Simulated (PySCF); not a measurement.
Gas-phase reaction: 2 AlH(CH₃)₂ = Al₂H₆ + C₄H₈ (1-butene)

Computed with PySCF and rigid-rotor harmonic-oscillator thermochemistry at 1 bar. S°(298 K) at PBE0/def2-TZVP differs from the NASA 1993 table for C₄H₈ (1-butene) (-15 J/mol/K); whether the harmonic model or the table's entry is off was not settled. † marks an energy on the PBE0/def2-TZVP geometry and frequencies; other levels use their own. 6-31G* has spherical d functions here. All species are closed-shell singlets. B3LYP is the form with VWN-RPA correlation. Methyl groups turn as free rotors in AlH(CH₃)₂. AlH(CH₃)₂, Al₂H₆: computed as isolated molecules; such fragments, hydroxides, amides, oligomers or adducts are transient or little studied in the gas. The harmonic model lacks anharmonicity and excited electronic states, which grow with temperature; levels with a mode under 35 cm⁻¹ are left out. Internal rotation in C₄H₈ (1-butene) is treated as a harmonic vibration of one conformer, which makes the entropy rough.

ΔH° and ΔS° at 298 K: B3LYP/6-31G* 101 kJ, -52 J/K; B3LYP/def2-TZVP† 113 kJ, -54 J/K; M06-2X/def2-TZVP† 128 kJ, -54 J/K; PBE/def2-TZVP† 113 kJ, -54 J/K; PBE0/def2-QZVP† 120 kJ, -54 J/K; ωB97M-V/def2-TZVP† 117 kJ, -54 J/K.

Question: With the heat capacities included, give log10 K (1 bar) at 800, 1000, 1200, 1600, 2000 K from B3LYP/6-31G*, B3LYP/def2-TZVP†, M06-2X/def2-TZVP†, PBE/def2-TZVP†, PBE0/def2-QZVP†, ωB97M-V/def2-TZVP†.

Answer: 
```json
[
 {"T (K)": "800", "B3LYP/6-31G*": "-9.3", "B3LYP/def2-TZVP†": "-10.2", "M06-2X/def2-TZVP†": "-11.2", "PBE/def2-TZVP†": "-10.2", "PBE0/def2-QZVP†": "-10.6", "ωB97M-V/def2-TZVP†": "-10.4"},
 {"T (K)": "1000", "B3LYP/6-31G*": "-7.9", "B3LYP/def2-TZVP†": "-8.6", "M06-2X/def2-TZVP†": "-9.4", "PBE/def2-TZVP†": "-8.7", "PBE0/def2-QZVP†": "-9.0", "ωB97M-V/def2-TZVP†": "-8.9"},
 {"T (K)": "1200", "B3LYP/6-31G*": "-6.9", "B3LYP/def2-TZVP†": "-7.6", "M06-2X/def2-TZVP†": "-8.2", "PBE/def2-TZVP†": "-7.6", "PBE0/def2-QZVP†": "-7.9", "ωB97M-V/def2-TZVP†": "-7.8"},
 {"T (K)": "1600", "B3LYP/6-31G*": "-5.6", "B3LYP/def2-TZVP†": "-6.2", "M06-2X/def2-TZVP†": "-6.7", "PBE/def2-TZVP†": "-6.2", "PBE0/def2-QZVP†": "-6.4", "ωB97M-V/def2-TZVP†": "-6.3"},
 {"T (K)": "2000", "B3LYP/6-31G*": "-4.8", "B3LYP/def2-TZVP†": "-5.3", "M06-2X/def2-TZVP†": "-5.7", "PBE/def2-TZVP†": "-5.3", "PBE0/def2-QZVP†": "-5.5", "ωB97M-V/def2-TZVP†": "-5.4"}
]
```
